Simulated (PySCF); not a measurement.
# PH3S (SMILES [PH3]=S): levels of theory compared

We compute a comparison of 6 runs (PBE0/STO-6G, SVWN5/STO-6G, CCSDT/STO-6G, CCSDTQ/STO-6G, QCISD(T)/STO-6G, FCI/STO-6G) of PH3S. 

The results are computed with PySCF 2.14.0.

3 further runs of the same task are left out: 3 set aside as unsound or not needed.

## 1. The structure to begin with

The species is PH3S (5 atoms), meant as a singlet with charge 0. SMILES: `[PH3]=S`. One bond was lengthened or shortened from a relaxed shape.

Bond lengths: P1–S2 2.297 Å, P1–H3 1.394 Å, P1–H4 1.394 Å, P1–H5 1.394 Å. Angles: S2–P1–H3 118.2°, S2–P1–H4 118.2°, S2–P1–H5 118.2°, H3–P1–H4 99.6°, H3–P1–H5 99.4°, H4–P1–H5 99.4°.

## 2. The energy at PBE0/STO-6G (run 1)

Input file input.py:

```python
from pyscf import gto, dft

system = gto.M(
    atom='''
P     -0.458952     0.340778    -0.402680
S      2.384249    -1.778497     2.099977
H     -2.678927     1.226171     0.706363
H     -1.480141    -0.925301    -2.475426
H      0.338115     2.549830    -1.596854
''',
    max_memory=1860,
    spin=0,
    charge=0,
    basis='sto-6g',
    unit='bohr',
    verbose=3,
)

mf = dft.RKS(system)
mf.xc = 'pbe0'
mf.grids.level = 5
mf.conv_tol = 1e-10
mf.kernel()
if not mf.converged:
    mf = mf.newton().run(mf.mo_coeff, mf.mo_occ)

energy = mf.e_tot
print(f'total energy: {energy:.8f} hartree')
```

On the command line:

```
$ OMP_NUM_THREADS=1 python input.py
```

The program printed:

```text
converged SCF energy = -738.347763921312
total energy: -738.34776392 hartree
```

Wall time 3.6 s (1 thread of Arm Neoverse V1, shared host); peak memory 0.2 GiB.

## 3. A single-point energy at SVWN5/STO-6G (run 2)

Input file run.py:

```python
from pyscf import gto, dft

mol = gto.Mole()
mol.atom = '''
P     -0.458952     0.340778    -0.402680
S      2.384249    -1.778497     2.099977
H     -2.678927     1.226171     0.706363
H     -1.480141    -0.925301    -2.475426
H      0.338115     2.549830    -1.596854
'''
mol.max_memory = 1860
mol.unit = 'bohr'
mol.spin = 0
mol.basis = 'sto-6g'
mol.verbose = 3
mol.build()

myscf = dft.RKS(mol, xc='svwn')
myscf.conv_tol = 1e-10
myscf.grids.level = 5
myscf.kernel()
if not myscf.converged:
    myscf = myscf.newton().run(myscf.mo_coeff, myscf.mo_occ)

etot = myscf.e_tot
print('Final energy', etot)
```

On the command line:

```
$ OMP_NUM_THREADS=1 python run.py
```

The program printed:

```text
converged SCF energy = -735.846586817478
Final energy -735.8465868174777
```

Wall time 2.8 s (1 thread of Arm Neoverse V1, shared host); peak memory 0.14 GiB.

Runs 3 to 5 aren't shown in full; the table further down has their settings and results.

## 4. The energy at FCI/STO-6G (run 6)

Input file calc.py:

```python
from pyscf import gto, mcscf
from pyscf import fci

molecule = gto.Mole()
molecule.atom = '''
P       -0.242867       0.180332      -0.213089
S        1.261690      -0.941140       1.111260
H       -1.417627       0.648862       0.373791
H       -0.783257      -0.489648      -1.309939
H        0.178923       1.349312      -0.845019
'''
molecule.spin = 0
molecule.basis = 'sto-6g'
molecule.verbose = 3
molecule.max_memory = 1860
molecule.build()

mf = molecule.RHF()
mf.conv_tol = 1e-10
mf.kernel()
if not mf.converged:
    mf = mf.newton().run(mf.mo_coeff, mf.mo_occ)

cas = mcscf.CASCI(mf, mf.mo_coeff.shape[-1] - 10, (molecule.nelec[0] - 10, molecule.nelec[1] - 10))  # full CI above the frozen core
cas.fcisolver = fci.direct_spin0.FCI(molecule)  # even spin states alone
cas.kernel()
print('<S^2> = %.4f' % cas.fcisolver.spin_square(cas.ci, cas.ncas, cas.nelecas)[0])
e_tot = cas.e_tot
print('E(%s) = %.9f' % ('FCI', e_tot))
```

On the command line:

```
$ OMP_NUM_THREADS=1 python calc.py
```

The program printed:

```text
converged SCF energy = -737.352400614508
CASCI E = -737.434573210322  E(CI) = -34.0192943089856  S^2 = 0.0000000
<S^2> = 0.0000
E(FCI) = -737.434573210
```

Wall time 1.9 s (1 thread of Arm Neoverse V1, shared host); peak memory 0.14 GiB.

## 5. The series

| run | level | integration grid | frozen core orbitals | energy (Eh) | dipole moment (D) of the reference | HOMO energy (eV) | LUMO energy (eV) | wall time |
| --- | --- | --- | --- | --- | --- | --- | --- | --- |
| 1 | PBE0/STO-6G | 5 | – | -738.347764 | 4.46 | -0.69 | 3.96 | 3.6 s |
| 2 | SVWN5/STO-6G | 5 | – | -735.846587 | 4.35 | 0.74 | 2.61 | 2.8 s |
| 3 | CCSDT/STO-6G | – | 10 | -737.434552 | 4.41 | -4.24 | 9.14 | 1.4 s |
| 4 | CCSDTQ/STO-6G | – | 10 | -737.434574 | 4.41 | -4.24 | 9.14 | 7.8 s |
| 5 | QCISD(T)/STO-6G | – | 10 | -737.434287 | 4.41 | -4.24 | 9.14 | 1.1 s |
| 6 | FCI/STO-6G | – | 10 | -737.434573 | 4.41 | -4.24 | 9.14 | 1.9 s |

## 6. Summary of results

| quantity | value |
| --- | --- |
| run 6: total energy | -737.43457 Eh |
| run 6: dipole moment (Hartree–Fock density) | 4.41 D |
| run 6: HOMO energy (Hartree–Fock orbitals) | -4.24 eV |
| run 6: LUMO energy (Hartree–Fock orbitals) | 9.14 eV |
| run 6: HOMO–LUMO gap (Hartree–Fock orbitals) | 13.37 eV |
| run 6: correlation energy (10 core orbitals frozen) | -82.2 mEh |

In words: Against full CI in this basis: CCSDT +0.0 mEh; CCSDTQ -0.0 mEh; QCISD(T) +0.3 mEh. Totals of different functionals can't be ranked against each other. In runs 1, 2, 3, 4, 5, 6 the basis is minimal, so the values are rough. All runs together took 19 s, the longest 7.8 s.
